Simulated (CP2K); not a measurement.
# CH2ClNS (SMILES [H]/N=C(/S)Cl) at GFN2-xTB

We compute energy and gradient of CH2ClNS. 

The results are computed with CP2K 2026.2.

4 further runs of the same task are left out: 1 that didn't finish, 3 set aside as unsound or not needed.

**1. Starting point**

The species is CH2ClNS (6 atoms), meant as a singlet with charge 0. As SMILES, `[H]/N=C(/S)Cl`. Geometry: relaxed at GFN2-xTB. This is one conformer, not always the lowest.

Bond lengths: N1–C2 1.242 Å, C2–S3 1.742 Å, C2–Cl4 1.759 Å, N1–H5 1.012 Å, S3–H6 1.332 Å. Angles: N1–C2–S3 121.3°, N1–C2–Cl4 126.9°, S3–C2–Cl4 111.8°, C2–N1–H5 118.4°, C2–S3–H6 94.2°.

**2. Energy and forces at GFN2-xTB**

Input file calc.py:

```python
import numpy as np
from ase import Atoms
from ase.calculators.cp2k import CP2K

atoms = Atoms(['N', 'C', 'S', 'Cl', 'H', 'H'],
              positions=[(0.677980, 0.571010, -0.603920),
                         (-0.200560, -0.182590, -0.154740),
                         (-0.465740, -0.343390, 1.559790),
                         (-1.303190, -1.190680, -1.083120),
                         (0.793900, 0.630210, -1.607420),
                         (0.497610, 0.515440, 1.889420)])
atoms.set_cell([14.1, 13.8, 15.5])
atoms.center()
template = """
&FORCE_EVAL
  METHOD QUICKSTEP
  &DFT
    &QS
      METHOD XTB
      EPS_DEFAULT 1.0E-10
      &XTB
        GFN_TYPE TBLITE
        &TBLITE
          METHOD GFN2
        &END TBLITE
        CHECK_ATOMIC_CHARGES F
      &END XTB
    &END QS
    &POISSON
      PERIODIC NONE
      POISSON_SOLVER ANALYTIC
    &END POISSON
    &SCF
      SCF_GUESS ATOMIC
      EPS_SCF 1.0E-07
      MAX_SCF 150
      ADDED_MOS 8
      &DIAGONALIZATION
        ALGORITHM STANDARD
      &END DIAGONALIZATION
      &MIXING
        METHOD DIRECT_P_MIXING
        ALPHA 0.4
      &END MIXING
    &END SCF
    &PRINT
      &MOMENTS
        PERIODIC F
        REFERENCE COM
        MAX_MOMENT 1
      &END MOMENTS
      &MO ON
        ENERGIES T
        OCCUPATION_NUMBERS T
        NDIGITS 6
        &EACH
          QS_SCF 0
        &END EACH
        ADD_LAST NUMERIC
      &END MO
      &HIRSHFELD OFF
      &END HIRSHFELD
    &END PRINT
  &END DFT
  &SUBSYS
  &END SUBSYS
&END FORCE_EVAL
"""
cp2k = CP2K(command="cp2k.psmp -s", label="job", inp=template, basis_set=None, basis_set_file=None, potential_file=None, pseudo_potential=None, xc=None, cutoff=None, max_scf=None, charge=None, uks=False,
            force_eval_method=None, print_level="LOW", poisson_solver=None, stress_tensor=False)
atoms.calc = cp2k
print("E / eV:", round(atoms.get_potential_energy(), 6))
forces = atoms.get_forces()
print(np.array2string(forces, precision=5, suppress_small=True))
print("largest force / (eV/A): %.4f" % np.linalg.norm(forces, axis=1).max())
```

Launch:

```console
OMP_NUM_THREADS=1 python calc.py
```

Log:

```text
E / eV: -376.999889
[[ 0.00851  0.00537  0.0062 ]
 [-0.00044  0.00174  0.0042 ]
 [ 0.00962  0.00785  0.00719]
 [-0.00634 -0.00641 -0.01128]
 [-0.00435 -0.00302 -0.00338]
 [-0.007   -0.00553 -0.00293]]
largest force / (eV/A): 0.0144
```

job.out:

```text
CP2K| version string:                                       CP2K version 2026.2
 CP2K| Input file name                                                   job.inp

[... 16 lines left out ...]
 *** WARNING in qs_kind_types.F:2330 :: Information provided in the input ***
[... 11 lines left out ...]
 *** WARNING in qs_kind_types.F:2330 :: Information provided in the input ***
[... 83 lines left out ...]
  Repulsive potential energy:                                   0.09645370405866
[... 4 lines left out ...]
  Electronic entropic energy:                                  -0.00000000000000
[... 5 lines left out ...]
 TB_DIPOLE| Dipole type                                             non-periodic
[... 3 lines left out ...]
 TB_DIPOLE| Derivative [a.u.]       0.00000000       0.00000000       0.00000000
[... 39 lines left out ...]
 -------------------------------------------------------------------------------
```

It took 1.6 s on 1 thread of Intel Xeon Platinum 8488C (Sapphire Rapids), shared host; peak memory 0.19 GiB.

**3. What came out**

At GFN2-xTB:

```
                                 quantity         value
                             total energy  -13.85449 Eh
dipole moment (from atomic charges alone)        2.08 D
                              HOMO energy     -11.32 eV
                              LUMO energy      -7.29 eV
                            HOMO–LUMO gap       4.03 eV
```

What this shows: The dipole comes from point charges on the atoms alone, without atomic dipoles, so it is partial.
